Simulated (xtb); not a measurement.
xtb input:

```bash
xtb mol.xyz --gfn 1 --sp --chrg 1 --uhf 1
```
mol.xyz:
```
3

C     -0.00000000    -0.00000000    -0.52559507
N      0.00000000     0.00000000     0.68179640
H     -0.00000000    -0.00000000    -1.61900441
```

Q: What final total energy does it print?

A: -5.07892 Eh (GFN1-xTB).
